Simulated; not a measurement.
Geometry (Å), basis aug-cc-pVQZ:
```xyz
4

B      0.00000     0.00000     0.00000
F      0.01680     1.31515     0.03158
F      1.13083    -0.67239    -0.00500
F     -1.14763    -0.64277    -0.02658
```

Output of a run of the program:

```
Functional definition: HF
integrals: 0.38 GiB planned
306 factors; integrals over basis functions are off by at most 1.4e0 eV
mean field: 0.93 GiB planned
mean field evaluation 1: about -8779.3448 eV, gradient 3.3e1 eV
mean field evaluation 2: about -8781.6196 eV, gradient 1.8e1 eV
mean field evaluation 4: about -8782.4238 eV, gradient 6.0e-1 eV
mean field evaluation 8: about -8782.4278 eV, gradient 8.3e-2 eV
mean field evaluation 16: about -8783.6623 eV, gradient 3.3e-2 eV
mean field evaluation 32: about -8781.3926 eV, gradient 3.6e0 eV
mean field evaluation 64: about -8783.5032 eV, gradient 6.1e-1 eV
mean field evaluation 96: about -8783.2246 eV, gradient 1.1e-3 eV
mean field -8783.66229564 eV, -322.7936355845 hartree, gradient 2.3e-6 eV, S^2 0.755956; 14 other end points of the search recorded, 0 dependent functions left out
4 core orbitals not correlated
672 factors; their error is unknown
reference -8783.66229564 eV, -322.7936355845 hartree; 12, 11 occupied and 304, 305 virtual orbitals, 672 factors
second order -23.41259709 eV of doubles, -0.00000000 eV of singles
Total energy: -8807.07489273 eV, -323.6540326581 hartree
```

Question: Write an input that produces this run.

Answer: This is not unique; one that fits is 
Input:
```yaml
crystal:
  periodic: [false, false, false]
  atoms:
    - {symbol: B, position_ang: [-0.00000000, -0.00000000, 0.00000000]}
    - {symbol: F, position_ang: [0.01679907, 1.31515438, 0.03157775]}
    - {symbol: F, position_ang: [1.13083137, -0.67238813, -0.00500122]}
    - {symbol: F, position_ang: [-1.14763045, -0.64276625, -0.02657653]}
basis:
  gaussian:
    orbitals: aug-cc-pVQZ
    fitting: {mean_field: def2-universal-jkfit, correlation: aug-cc-pVQZ-RIFIT.json}
total_charge: 1
magnetization: {spin_polarized: true, initial_magnetization: 1}
correlation: {method: mp2, electrons: outside_noble_gas}
```
A basis named .json is the Basis Set Exchange file of that set.

This state (charge 1, doublet) is run at the relaxed geometry of the species with charge 0 and multiplicity 1.
